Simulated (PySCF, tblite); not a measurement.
# C4H7N: changes of charge

Wanted: changes of charge for C4H7N (`C=CN1CC1`).

Programs: tblite 0.8.0 and PySCF 2.14.0, with routines of our own; each step states its level. All values are computed. Atoms count from 0.

## (1) The starting structure

12 atoms, charge 0, multiplicity 1; geometry from: start built from the parent or by distance geometry.

## (2) Geometry optimisation with GFN2-xTB

Job settings and geometry (Å):

```
{"job": {"kind": "relax", "xc": "GFN2-xTB", "basis": "xTB"}, "charge": 0, "multiplicity": 1}
C      1.052800     1.333600     1.367800
C      0.687600     0.531500     0.348700
N     -0.524800    -0.064400     0.223500
C     -1.022500    -0.222200    -1.178300
C     -0.573400    -1.413400    -0.341600
H      0.308200     1.593300     2.137300
H      2.031700     1.770700     1.425700
H      1.446000     0.289800    -0.387600
H     -0.371900     0.145700    -1.938900
H     -2.089700    -0.053900    -1.252700
H     -1.324100    -2.045200     0.100700
H      0.382600    -1.866900    -0.556600
```

Started as:

```
> OMP_NUM_THREADS=1 python redox_run.py task.json out
```

The driver reads the jobs from task.json and runs them one after another.

Log:

```text
step      E/eV     max force
  0    -407.64729    2.851
  1    -407.76555    1.813
  2    -407.80454    0.601
  3    -407.81360    0.361
  4    -407.81937    0.210
  5    -407.82321    0.114
  6    -407.82418    0.085
  7    -407.82529    0.068
  8    -407.82586    0.078
  9    -407.82663    0.081
 10    -407.82729    0.082
 11    -407.82787    0.062
 12    -407.82828    0.048
 13    -407.82867    0.061
 14    -407.82909    0.068
 15    -407.82954    0.055
 16    -407.82995    0.053
 17    -407.83030    0.048
 18    -407.83057    0.051
 19    -407.83074    0.035
 20    -407.83083    0.022
 21    -407.83089    0.022
 22    -407.83096    0.024
 23    -407.83103    0.025
 24    -407.83107    0.018
 25    -407.83110    0.014
 26    -407.83112    0.012
 27    -407.83114    0.010
 28    -407.83115    0.006
 29    -407.82391    0.432
 30    -407.82949    0.300
 31    -407.83254    0.180
 32    -407.83340    0.079
 33    -407.83369    0.062
 34    -407.83396    0.024
 35    -407.83399    0.018
 36    -407.83403    0.022
 37    -407.83406    0.017
 38    -407.83408    0.012
 39    -407.83409    0.010
 40    -407.83411    0.017
 41    -407.83414    0.020
 42    -407.83417    0.019
 43    -407.83421    0.020
 44    -407.83427    0.026
 45    -407.83439    0.049
 46    -407.83460    0.075
 47    -407.83491    0.081
 48    -407.83528    0.054
 49    -407.83568    0.052
 50    -407.83613    0.061
 51    -407.83706    0.126
 52    -407.83809    0.334
 53    -407.83992    0.262
 54    -407.84353    0.189
 55    -407.83700    0.689
 56    -407.84832    0.263
 57    -407.85205    0.127
 58    -407.85690    0.167
 59    -407.85423    0.646
 60    -407.86681    0.178
 61    -407.87152    0.151
 62    -407.87983    0.233
 63    -407.88250    0.156
 64    -407.88745    0.144
 65    -407.90479    0.260
 66    -407.91239    0.620
 67    -407.92354    0.421
 68    -407.93736    0.240
 69    -407.94673    0.323
 70    -407.95616    0.264
 71    -407.96864    0.230
 72    -407.97505    0.238
 73    -407.98115    0.214
 74    -407.98187    0.271
 75    -407.98744    0.199
 76    -407.98987    0.139
 77    -407.99355    0.111
 78    -407.99496    0.110
 79    -407.99621    0.082
 80    -407.99697    0.072
 81    -407.99782    0.072
 82    -407.99895    0.093
 83    -408.00030    0.092
 84    -408.00147    0.086
 85    -408.00234    0.075
 86    -408.00310    0.068
 87    -408.00392    0.068
 88    -408.00474    0.061
 89    -408.00531    0.047
 90    -408.00562    0.041
 91    -408.00581    0.037
 92    -408.00599    0.037
 93    -408.00613    0.029
 94    -408.00622    0.022
 95    -408.00628    0.016
 96    -408.00630    0.010
```

The steps of the relaxation: (not every step is listed)

```
step  energy from step 0 (eV)  largest force (eV/Å)
   0                   0.0000                2.8508
   1                  -0.1183                1.8126
   2                  -0.1572                0.6014
   3                  -0.1663                0.3614
   4                  -0.1721                0.2100
   5                  -0.1759                0.1137
   6                  -0.1769                0.0853
   7                  -0.1780                0.0677
   8                  -0.1786                0.0780
  16                  -0.1827                0.0530
  24                  -0.1838                0.0181
  32                  -0.1861                0.0790
  40                  -0.1868                0.0172
  48                  -0.1880                0.0542
  56                  -0.2010                0.2627
  64                  -0.2402                0.1442
  72                  -0.3278                0.2379
  80                  -0.3497                0.0715
  88                  -0.3575                0.0605
  91                  -0.3585                0.0368
  92                  -0.3587                0.0366
  93                  -0.3588                0.0293
  94                  -0.3589                0.0218
  95                  -0.3590                0.0158
  96                  -0.3590                0.0098
```

Close pairs (by a distance rule), those that changed most:

```
  bond  before (Å)  after (Å)  change (Å)
 N2–C3       1.496      1.432      -0.064
 C3–C4       1.523      1.484      -0.040
 N2–C4       1.463      1.434      -0.029
 C1–N2       1.357      1.383      +0.027
 C0–H5       1.102      1.077      -0.025
 C0–C1       1.347      1.326      -0.021
 C3–H8       1.066      1.085      +0.019
C4–H10       1.076      1.082      +0.006
```

The final coordinates are the input of the step that follows.

## (3) Infrared spectrum with GFN2-xTB

Job settings and geometry (Å):

```
{"job": {"kind": "ir", "xc": "GFN2-xTB", "basis": "xTB"}, "charge": 0, "multiplicity": 1}
C      1.002780     1.473697     0.858615
C      0.814559     0.162266     0.795822
N     -0.364746    -0.448850     0.408727
C     -1.138784    -0.055627    -0.730288
C     -0.476346    -1.382174    -0.674891
H      0.247266     2.168217     0.533225
H      1.908668     1.889358     1.258717
H      1.567301    -0.536640     1.140263
H     -0.731523     0.694635    -1.400449
H     -2.206796     0.011280    -0.571931
H     -1.066967    -2.265525    -0.468498
H      0.386713    -1.554532    -1.309850
```

Log:

```text
mode    cm-1     km/mol
  1     139.2      2.27
  2     237.2      0.63
  3     282.1      9.60
  4     528.8      1.35
  5     670.3      1.28
  6     793.8     10.02
  7     821.1     30.02
  8     837.9      8.01
  9     972.6      1.57
 10     980.6      3.88
 11     994.5     11.41
 12    1043.6      3.22
 13    1073.3      1.00
 14    1083.3      0.16
 15    1108.0      6.71
 16    1130.5      2.28
 17    1185.2     56.35
 18    1286.0      8.44
 19    1371.3      5.62
 20    1418.8     33.94
 21    1438.2      0.46
 22    1497.1     29.35
 23    1693.4    146.39
 24    3017.6     14.14
 25    3024.1     53.20
 26    3043.6     41.95
 27    3057.0     27.91
 28    3067.4     44.12
 29    3114.4     22.22
 30    3151.2     44.18
ZPE 263.549  H(298)-E 279.945  G(298)-E 190.098 kJ/mol  S 301.35 J/(mol K)
```

Which atoms move in the most intense modes:

```
cm⁻¹  km/mol                               atoms
 821    30.0           H6 39 %, C0 17 %, H5 11 %
1185    56.4  C4 22 %, N2 19 %, C3 14 %, C1 14 %
1419    33.9           H6 26 %, H5 21 %, N2 15 %
1693   146.4                    C1 52 %, C0 38 %
3024    53.2                   H11 47 %, H8 43 %
3044    42.0                             H7 92 %
3067    44.1                   H9 79 %, H10 10 %
3151    44.2                    H6 75 %, H5 15 %
```

## (4) Geometry optimisation at PBE0-D3(BJ)/def2-SVP

The job, as its differences from that of step 3:

```diff
@@ -1,2 +1,2 @@
-{"job": {"kind": "ir", "xc": "GFN2-xTB", "basis": "xTB"}, "charge": 0, "multiplicity": 1}
+{"job": {"xc": "PBE0", "basis": "def2-SVP", "d3": "d3bj", "grid": 1, "kind": "geom"}, "charge": 0, "multiplicity": 1}
 C      1.002780     1.473697     0.858615
```

Log:

```text
step   0  E = -210.91613963  max force = 0.011174
step   1  E = -210.91778612  max force = 0.001978
step   2  E = -210.91784314  max force = 0.000453
step   3  E = -210.91785259  max force = 0.000242
optimisation converged
```

It took 13 s on 1 thread of Arm Neoverse V2, shared host.

Relaxation path:

```
step  energy from step 0 (eV)  largest force component (eV/Å)
   0                   0.0000                          0.5746
   1                  -0.0448                          0.1017
   2                  -0.0464                          0.0233
   3                  -0.0466                          0.0124
```

Distances of close pairs at the start and the end, largest changes first:

```
  bond  before (Å)  after (Å)  change (Å)
 C0–H6       1.074      1.091      +0.017
 C0–H5       1.077      1.093      +0.017
 C3–H9       1.082      1.095      +0.013
C4–H10       1.082      1.095      +0.013
 C1–H7       1.083      1.096      +0.013
 C0–C1       1.326      1.339      +0.012
 C3–H8       1.085      1.098      +0.012
C4–H11       1.085      1.097      +0.012
```

The final coordinates are the input of the step that follows.

```
                         at the end point                 value
  point group (found at 0.08 Å tolerance)                    C1
rotational constants (GHz, main isotopes)  13.527, 3.914, 3.377
                        dipole moment (D)                  1.33
```

## (5) Harmonic vibrations (C4H7N): PBE0-D3(BJ)/def2-SVP

Job settings and geometry (Å):

```
{"job": {"xc": "PBE0", "basis": "def2-SVP", "d3": "d3bj", "grid": 2, "kind": "hessian"}, "charge": 0, "multiplicity": 1}
C      1.038376     1.451297     0.791384
C      0.797522     0.134569     0.818531
N     -0.390519    -0.486172     0.451492
C     -1.177394    -0.044600    -0.661082
C     -0.482243    -1.363695    -0.685684
H      0.295109     2.164672     0.425941
H      1.981634     1.845689     1.171211
H      1.547550    -0.564340     1.206501
H     -0.759413     0.747283    -1.295914
H     -2.260000     0.009071    -0.504636
H     -1.044010    -2.292894    -0.540350
H      0.392620    -1.446059    -1.342959
```

Log:

```text
coarse grid: 9752 points
cycle   1  E = -210.8648965203  dE =  6.330e-01  |g| = 2.929e-01  |ddm| = 3.491e+00
cycle   2  E = -210.8632548665  dE =  1.642e-03  |g| = 3.091e-01  |ddm| = 6.461e-01
cycle   3  E = -210.8883453806  dE = -2.509e-02  |g| = 6.955e-02  |ddm| = 3.461e-01
cycle   4  E = -210.8894481159  dE = -1.103e-03  |g| = 3.062e-02  |ddm| = 1.015e-01
cycle   5  E = -210.8896756252  dE = -2.275e-04  |g| = 7.460e-03  |ddm| = 3.329e-02
cycle   6  E = -210.8896860517  dE = -1.043e-05  |g| = 2.523e-03  |ddm| = 7.512e-03
cycle   7  E = -210.8896873956  dE = -1.344e-06  |g| = 2.683e-04  |ddm| = 2.252e-03
final grid: 93432 points
cycle   8  E = -210.9178944416  dE = -2.256e-05  |g| = 6.417e-03  |ddm| = 2.289e-02
cycle   9  E = -210.9178920664  dE =  2.375e-06  |g| = 7.217e-03  |ddm| = 1.472e-02
cycle  10  E = -210.9179053778  dE = -1.331e-05  |g| = 1.339e-03  |ddm| = 8.386e-03
cycle  11  E = -210.9179058052  dE = -4.275e-07  |g| = 1.526e-04  |ddm| = 1.282e-03
cycle  12  E = -210.9179058099  dE = -4.709e-09  |g| = 6.779e-05  |ddm| = 1.922e-04
cycle  13  E = -210.9179058110  dE = -1.058e-09  |g| = 1.540e-05  |ddm| = 6.905e-05
cycle  14  E = -210.9179058110  dE = -5.741e-11  |g| = 2.670e-06  |ddm| = 1.911e-05
converged SCF energy = -210.9179058110

mode    cm-1
  1     154.3
  2     266.2
  3     311.4
  4     553.7
  5     720.3
  6     772.9
  7     833.8
  8     859.3
  9     972.3
 10     997.4
 11    1022.4
 12    1039.1
 13    1109.7
 14    1126.6
 15    1143.5
 16    1165.3
 17    1199.1
 18    1311.2
 19    1377.7
 20    1446.7
 21    1462.3
 22    1526.6
 23    1726.0
 24    3111.9
 25    3116.5
 26    3175.7
 27    3188.3
 28    3211.8
 29    3220.0
 30    3286.3
ZPE 271.602  H(298)-E 287.559  G(298)-E 198.586 kJ/mol  S 298.42 J/(mol K)
```

Run time: 2.2 min. Hardware: 1 thread of Arm Neoverse V2, shared host; peak memory 1.5 GiB.

Zero-point energy 271.60 kJ/mol (xTB gave 263.55).

## (6) Single point (C4H7N): wB97X-D3(BJ)/ma-def2-TZVP

Geometry: PBE0-D3(BJ)/def2-SVP.

The job, as its differences from that of step 5:

```diff
@@ -1,2 +1,2 @@
-{"job": {"xc": "PBE0", "basis": "def2-SVP", "d3": "d3bj", "grid": 2, "kind": "hessian"}, "charge": 0, "multiplicity": 1}
+{"job": {"kind": "sp", "xc": "wB97X", "basis": "ma-def2-TZVP", "d3": "d3bj", "grid": 2}, "charge": 0, "multiplicity": 1}
 C      1.038376     1.451297     0.791384
```

Log:

```text
coarse grid: 9752 points
cycle   1  E = -211.4864445390  dE =  9.027e-01  |g| = 2.916e-01  |ddm| = 2.448e+00
cycle   2  E = -211.5035957041  dE = -1.715e-02  |g| = 1.801e-01  |ddm| = 4.309e-01
cycle   3  E = -211.5104235159  dE = -6.828e-03  |g| = 4.384e-02  |ddm| = 1.474e-01
cycle   4  E = -211.5109491855  dE = -5.257e-04  |g| = 1.157e-02  |ddm| = 6.603e-02
cycle   5  E = -211.5109843040  dE = -3.512e-05  |g| = 5.272e-03  |ddm| = 2.176e-02
cycle   6  E = -211.5109917451  dE = -7.441e-06  |g| = 1.456e-03  |ddm| = 8.018e-03
final grid: 93432 points
cycle   7  E = -211.4946139978  dE = -4.070e-05  |g| = 2.740e-03  |ddm| = 5.412e-02
cycle   8  E = -211.4946149021  dE = -9.043e-07  |g| = 2.222e-03  |ddm| = 6.356e-03
cycle   9  E = -211.4946159286  dE = -1.027e-06  |g| = 4.199e-04  |ddm| = 1.716e-03
cycle  10  E = -211.4946159700  dE = -4.138e-08  |g| = 2.109e-04  |ddm| = 6.205e-04
cycle  11  E = -211.4946159811  dE = -1.108e-08  |g| = 2.881e-05  |ddm| = 2.386e-04
cycle  12  E = -211.4946159817  dE = -6.570e-10  |g| = 1.441e-05  |ddm| = 1.179e-04
converged SCF energy = -211.4946159817
```

It took 13 s on 1 thread of Arm Neoverse V2, shared host; peak memory 0.68 GiB.

Orbitals, density, ELF and potential are computed afterwards from the orbital file.

Frontier orbitals at wB97X/ma-def2-TZVP, with the share of their density that lies nearest to each atom:

```
orbital  energy (eV)                                                                      lies on
   HOMO        -8.62                                                    N2 33 %; C0 29 %; C1 13 %
   LUMO         1.21  H10, H11 about 20 % each; H7, H8, H9 about 13 % each; H5, H6 about 8 % each
```

ELF in a plane through or near 6 of the atoms.

Ten even steps from '0' (0.00) to '9' (1.00):
```
0000000000000000000000000000
0000000000000000000000000000
0000000000000000000000000000
0000000000000000000000000000
0000000145300000123200000000
0000001799930134467620000000
0000001899950256688620000000
0000001699950254456410000000
0000255566720254456410000000
0001799838552466687521000000
0002999943865766626776200000
0001899844622767646999700000
0000487301676325658999800000
0000010004999201346899500000
0000000027999300112465100000
0000000016999200000000000000
0000000000453000000000000000
0000000000000000000000000000
0000000000000000000000000000
0000000000000000000000000000
```
The map spans 11.1 Å across and 8.6 Å up, centred on the molecule. Atoms in the plane (x, y in Å): C0 (-1.9, 0.2), C1 (-0.9, -0.6), C3 (1.0, 0.9), C4 (1.5, -0.5), H5 (-1.8, 1.3), H6 (-2.9, -0.2).

log10 of the density (e/Å³) in the same plane.

Ten even steps from '0' (-4.0) to '9' (1.5):
```
0000000000000000000000000000
0000000000000000000000000000
0000000000000011111100000000
0000000122211122222210000000
0000012233322334444321000000
0000123455543455665532100000
0000134567654566776542100000
0001235677755567976543200000
0012345677765667976643210000
0012456799776677776654310000
0023457777777777777765321000
0012456666787777797765421000
0012345556777666677765421000
0001233445676555566654320000
0000112345666544444443210000
0000000133444332222222100000
0000000122333221111110000000
0000000011121100000000000000
0000000000000000000000000000
0000000000000000000000000000
```
The map spans 11.1 Å across and 8.6 Å up, centred on the molecule. Atoms in the plane (x, y in Å): C0 (-1.9, 0.2), C1 (-0.9, -0.6), C3 (1.0, 0.9), C4 (1.5, -0.5), H5 (-1.8, 1.3), H6 (-2.9, -0.2).

On the surface of density 0.002 e/bohr³ the electrostatic potential runs from -1.31 V near N2 to 0.88 V near H11.

## (7) Single point (C₄H₇N+ (doublet)): wB97X-D3(BJ)/ma-def2-TZVP

Geometry: PBE0-D3(BJ)/def2-SVP, that of another charge or spin state.

The job, as its differences from that of step 6:

```diff
@@ -1,2 +1,2 @@
-{"job": {"kind": "sp", "xc": "wB97X", "basis": "ma-def2-TZVP", "d3": "d3bj", "grid": 2}, "charge": 0, "multiplicity": 1}
+{"job": {"kind": "sp", "xc": "wB97X", "basis": "ma-def2-TZVP", "d3": "d3bj", "grid": 2}, "charge": 1, "multiplicity": 2}
 C      1.038376     1.451297     0.791384
```

Log:

```text
final grid: 93432 points
cycle   1  E = -211.1609786157  dE = -2.295e-02  |g| = 2.301e-01  |ddm| = 4.062e-01
cycle   2  E = -211.1623949208  dE = -1.416e-03  |g| = 2.305e-01  |ddm| = 2.666e-01
cycle   3  E = -211.1836574832  dE = -2.126e-02  |g| = 2.999e-02  |ddm| = 1.333e-01
cycle   4  E = -211.1841849167  dE = -5.274e-04  |g| = 9.093e-03  |ddm| = 2.186e-02
cycle   5  E = -211.1843673933  dE = -1.825e-04  |g| = 4.729e-03  |ddm| = 1.997e-02
cycle   6  E = -211.1844155128  dE = -4.812e-05  |g| = 2.394e-03  |ddm| = 9.143e-03
cycle   7  E = -211.1844288688  dE = -1.336e-05  |g| = 6.763e-04  |ddm| = 6.485e-03
cycle   8  E = -211.1844298981  dE = -1.029e-06  |g| = 2.736e-04  |ddm| = 2.165e-03
cycle   9  E = -211.1844300626  dE = -1.645e-07  |g| = 1.529e-04  |ddm| = 6.902e-04
cycle  10  E = -211.1844301138  dE = -5.123e-08  |g| = 9.233e-05  |ddm| = 3.143e-04
cycle  11  E = -211.1844301416  dE = -2.783e-08  |g| = 4.933e-05  |ddm| = 2.548e-04
cycle  12  E = -211.1844301525  dE = -1.083e-08  |g| = 3.499e-05  |ddm| = 1.667e-04
cycle  13  E = -211.1844301565  dE = -4.018e-09  |g| = 1.078e-05  |ddm| = 1.339e-04
converged SCF energy = -211.1844301565
```

Run time: 21 s. Hardware: 1 thread of Arm Neoverse V2, shared host; peak memory 0.81 GiB.

## (8) Relaxing the molecule with GFN2-xTB

This step treats C₄H₇N+ (doublet), labelled `[CH2]C=[N+]1CC1` (the label fixes atoms and charge, not where charge and spin sit).

Job settings and geometry (Å):

```
{"job": {"kind": "relax", "xc": "GFN2-xTB", "basis": "xTB"}, "charge": 1, "multiplicity": 2}
C      1.054600     1.445200     0.786100
C      0.786800     0.143200     0.795500
N     -0.373100    -0.493800     0.454700
C     -1.179900    -0.030000    -0.681700
C     -0.485500    -1.367500    -0.674300
H      0.284100     2.162900     0.417200
H      1.982100     1.851500     1.160200
H      1.559000    -0.555300     1.211500
H     -0.750400     0.740400    -1.297100
H     -2.269400     0.006400    -0.499300
H     -1.050900    -2.296900    -0.547200
H      0.384200    -1.452800    -1.343100
```

Log:

```text
step      E/eV     max force
  0    -394.56722    3.193
  1    -394.77897    1.673
  2    -394.86237    0.948
  3    -394.91561    0.582
  4    -394.93466    0.569
  5    -394.96863    0.486
  6    -394.99304    0.463
  7    -395.01578    0.397
  8    -395.03468    0.385
  9    -395.05185    0.333
 10    -395.06673    0.376
 11    -395.08090    0.321
 12    -395.09396    0.251
 13    -395.10669    0.316
 14    -395.12044    0.338
 15    -395.13379    0.426
 16    -395.14849    0.428
 17    -395.16523    0.359
 18    -395.18061    0.351
 19    -395.19617    0.272
 20    -395.21025    0.242
 21    -395.22070    0.220
 22    -395.22903    0.280
 23    -395.23497    0.210
 24    -395.23813    0.252
 25    -395.24155    0.276
 26    -395.24499    0.212
 27    -395.24987    0.105
 28    -395.25095    0.083
 29    -395.25225    0.057
 30    -395.25265    0.056
 31    -395.25303    0.051
 32    -395.25331    0.045
 33    -395.25351    0.033
 34    -395.25363    0.028
 35    -395.25376    0.040
 36    -395.25389    0.032
 37    -395.25397    0.023
 38    -395.25403    0.017
 39    -395.25408    0.023
 40    -395.25417    0.032
 41    -395.25428    0.031
 42    -395.25438    0.026
 43    -395.25446    0.026
 44    -395.25454    0.025
 45    -395.25464    0.027
 46    -395.25476    0.031
 47    -395.25489    0.039
 48    -395.25500    0.033
 49    -395.25508    0.028
 50    -395.25514    0.021
 51    -395.25517    0.013
 52    -395.25519    0.011
 53    -395.25519    0.006
```

Step by step: (not every step is listed)

```
step  energy from step 0 (eV)  largest force (eV/Å)
   0                   0.0000                3.1934
   1                  -0.2117                1.6726
   2                  -0.2951                0.9480
   3                  -0.3484                0.5817
   4                  -0.3674                0.5688
   5                  -0.4014                0.4861
   6                  -0.4258                0.4627
   7                  -0.4486                0.3974
   8                  -0.4675                0.3848
  12                  -0.5267                0.2508
  16                  -0.5813                0.4285
  20                  -0.6430                0.2415
  24                  -0.6709                0.2522
  28                  -0.6837                0.0832
  32                  -0.6861                0.0455
  36                  -0.6867                0.0323
  40                  -0.6869                0.0323
  44                  -0.6873                0.0255
  48                  -0.6878                0.0328
  49                  -0.6879                0.0279
  50                  -0.6879                0.0212
  51                  -0.6880                0.0132
  52                  -0.6880                0.0107
  53                  -0.6880                0.0057
```

Close pairs (by a distance rule), those that changed most:

```
  bond  before (Å)  after (Å)  change (Å)
 N2–C3       1.469      1.406      -0.063
 C1–N2       1.366      1.309      -0.058
 C0–C1       1.329      1.373      +0.044
 C0–H5       1.116      1.079      -0.037
 C1–H7       1.121      1.086      -0.036
 N2–C4       1.432      1.402      -0.030
 C3–H9       1.105      1.085      -0.020
C4–H11       1.100      1.086      -0.015
```

The final coordinates are the input of the step that follows.

(Part 1 of 2 ends here.)
